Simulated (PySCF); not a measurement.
4-methyl-1-pentene, C₆H₁₂.
Bonds: C1–C2 (double), C2–C3, C3–C4, C4–C5, C4–C6. Hydrogens: H7, H8 on C1; H9 on C2; H10, H11 on C3; H12 on C4; H13, H14, H15 on C5; H16, H17, H18 on C6.

Structure optimised with GFN2-xTB, isolated species.

Task: What internal coordinates does the optimisation give?

Result: 
```json
{"bond": "C1=C2", "length (bohr)": "2.493"}
{"bond": "C2–C3", "length (bohr)": "2.824"}
{"bond": "C3–C4", "length (bohr)": "2.903"}
{"bond": "C4–C5, C4–C6", "length (bohr)": "2.885"}
{"bond": "C1–H7", "length (bohr)": "2.037"}
{"bond": "C1–H8", "length (bohr)": "2.035"}
{"bond": "C2–H9", "length (bohr)": "2.047"}
{"bond": "C3–H10, C3–H11", "length (bohr)": "2.066"}
{"bond": "C4–H12", "length (bohr)": "2.072"}
{"bond": "C5–H13 and 5 like bonds", "length (bohr)": "2.056"}
```

Bonds in one row agree within 0.02 bohr and their mean is given. A selection of angles:
```json
{"angle": "C2–C1–H7", "degrees": "121.7"}
{"angle": "C2–C1–H8", "degrees": "122.2"}
{"angle": "H7–C1–H8", "degrees": "116.1"}
{"angle": "C1–C2–C3", "degrees": "124.7"}
{"angle": "C1–C2–H9", "degrees": "120.2"}
{"angle": "C3–C2–H9", "degrees": "115.1"}
{"angle": "C2–C3–C4", "degrees": "112.0"}
{"angle": "C2–C3–H10", "degrees": "109.9"}
{"angle": "C4–C3–H10", "degrees": "109.5"}
{"angle": "H10–C3–H11", "degrees": "108.1"}
{"angle": "C3–C4–C5", "degrees": "110.4"}
{"angle": "C3–C4–H12", "degrees": "108.3"}
{"angle": "C5–C4–C6", "degrees": "110.6"}
{"angle": "C5–C4–H12", "degrees": "108.6"}
{"angle": "C4–C5–H13", "degrees": "110.7"}
{"angle": "C4–C5–H14", "degrees": "110.4"}
{"angle": "H13–C5–H14", "degrees": "108.4"}
{"angle": "H13–C5–H15", "degrees": "108.6"}
```

Torsions: C1–C2–C3–C4 -122° (anticlinal); C2–C3–C4–C5 64° (synclinal). The mirror-image conformer, all signs reversed, is as good.

Of the pairs four or more bonds apart, C2···H15 is among the closest relative to their van der Waals radii: 2.67 Å, 92 % of the sum of Bondi's values. The C–C distances run from 1.319 Å (C1=C2, drawn double) to 1.536 Å (C3–C4, drawn single), a spread of 0.217 Å.

Point group: C1 (no symmetry element, even within 0.4 Å). No frequency check. One conformer, not necessarily the lowest.

These are computed values.

Time and hardware: the B3LYP/pcJ-1 indirect spin-spin coupling run behind this (18 atoms in its input) took 60 s of wall time on one thread of Arm Neoverse V2, with a peak memory of 1.1 GiB. The host was shared with other jobs, which can slow a run.
